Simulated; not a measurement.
Start from `CCC(C)(O)CC` and change one atom or group to get `CCC(C)(C)O`.

PBE0-D4/def2-TZVP geometries, multiplicity 1. Each molecule was computed in one conformer, which needn't be the lowest.

```
                                        property  `CCC(C)(O)CC`
            HOMO–LUMO gap (PBE0/def2-TZVPP) / eV           8.60
             HOMO energy (B3LYP/def2-TZVPP) / eV          -7.46
             LUMO energy (B3LYP/def2-TZVPP) / eV           0.58
           LUMO energy (ωB97M-V/def2-TZVPP) / eV           2.33
size of the dipole moment (B3LYP/def2-TZVPP) / D           1.42
           HOMO energy (ωB97M-V/def2-TZVPP) / eV         -10.12
```

Give the same properties after the change, and the shifts. (An estimate is asked.)

The calculation gave: 
```tsv
property	`CCC(C)(C)O`	shift
HOMO–LUMO gap (PBE0/def2-TZVPP) / eV	8.65	0.05
HOMO energy (B3LYP/def2-TZVPP) / eV	-7.50	-0.04
LUMO energy (B3LYP/def2-TZVPP) / eV	0.57	-0.01
LUMO energy (ωB97M-V/def2-TZVPP) / eV	2.33	0.00
size of the dipole moment (B3LYP/def2-TZVPP) / D	1.45	0.03
HOMO energy (ωB97M-V/def2-TZVPP) / eV	-10.19	-0.07
```

Dipoles are sizes alone; their direction can turn.

Positive LUMOs are unbound, so they and the gaps depend on the basis.

B3LYP here is the variant with VWN-RPA as its local correlation; programs differ in this.

Wall-clock times of runs on species here (18 to 21 atoms): PBE0-D4/def2-TZVPP single point (2 runs), 1.9 to 2.4 s each; wB97M-V/def2-TZVPP single point (2 runs), 3.6 to 6.5 s each; B97M-V/def2-TZVPP single point, 5.5 s; PBE0-D4/def2-TZVP relaxation (2 runs), 8.5 to 19 s each. They ran on one NVIDIA H100 GPU, with 2 threads of AMD EPYC 7R13. The hosts and some GPUs were shared with other jobs. The program was a development build.
